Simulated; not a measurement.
Species: NH, net charge 0, singlet state (an excited state; the ground state of NH is a triplet). 
Coordinates optimised at B3LYP-D3(BJ)/def2-TZVP:
```xyz
2

N      0.0000     0.0000    -0.1300
H      0.0000     0.0000     0.9099
```

Basis-set convergence of Hartree-Fock and CCSD(T) correlation energies (hartree) with the program. Cores are frozen in MP2, double hybrids, RPA and coupled cluster. The reference is closed-shell RHF with one of the two π orbitals doubly occupied, which breaks the cylindrical symmetry; a spin-contaminated UHF solution lies lower and is not used. Spin-orbit coupling is left out. No relativistic terms.

```json
[
 {"basis": "aug-cc-pVDZ", "functions": "32", "E(HF)": "-54.86564", "E(corr, CCSD(T))": "-0.16714"},
 {"basis": "aug-cc-pVTZ", "functions": "69", "E(HF)": "-54.87653", "E(corr, CCSD(T))": "-0.19896"},
 {"basis": "aug-cc-pVQZ", "functions": "126", "E(HF)": "(withheld)", "E(corr, CCSD(T))": "(withheld)"}
]
```

Problem. Some entries are withheld; supply them.

Solution. 
- aug-cc-pVQZ, E(HF): -54.87949
- aug-cc-pVQZ, E(corr, CCSD(T)): -0.20785
